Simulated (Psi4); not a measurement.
H₂O, charge -1, doublet, at the geometry of the source list (a state made from the parent by changing its charge; the spin is typed, not shown lowest) (a gas-phase anion, which may not be bound at this level). Base run: BLYP/6-31G* run with Psi4.

Geometry (Å):
```xyz
3

O      0.0070     0.3790     0.0000
H     -0.7759    -0.1753     0.0000
H      0.7689    -0.2037     0.0000
```
Charge -1, spin multiplicity 2.
Orbitals are unrestricted.
All else is at Psi4's defaults (density fitting, Cartesian functions).
Base energy -76.21740 Eh.

The base run was repeated with changes; each row names its change, and settings that it needs were set with it.

```
change                                        ΔE vs base (mEh)  SCF cycles  grid points  basis functions
--------------------------------------------  ----------------  ----------  -----------  ---------------
base                                                     0.000           9        65946               19
scf_initial_accelerator = none                           0.000           8        65946               19
dft_radial_points = 99                                   0.000           9        86674               19
cholesky_tolerance = 1e-6 (with scf_type cd)             0.036           9        65946               19
dft_nuclear_scheme = becke                               0.000           9        65780               19
guess = sapgau                                           0.000           8        65946               19
scf_type = out_of_core                                   0.038           9        65946               19
puream = true                                            6.417           9        65946               18
scf_type = disk_df                                       0.000           9        65946               19
level_shift = 0.3                                        0.000           9        65946               19
scf_initial_accelerator = ediis                          0.000           9        65946               19
e_convergence = 1e-4                                     0.000           9        65946               19
soscf = true                                             0.000           7        65946               19
```

Open shells are given as the SCF converged; they aren't shown to be the lowest states, and a large step between rows can be another state.

A gas-phase anion may not be bound at this level; its values then depend on the basis.
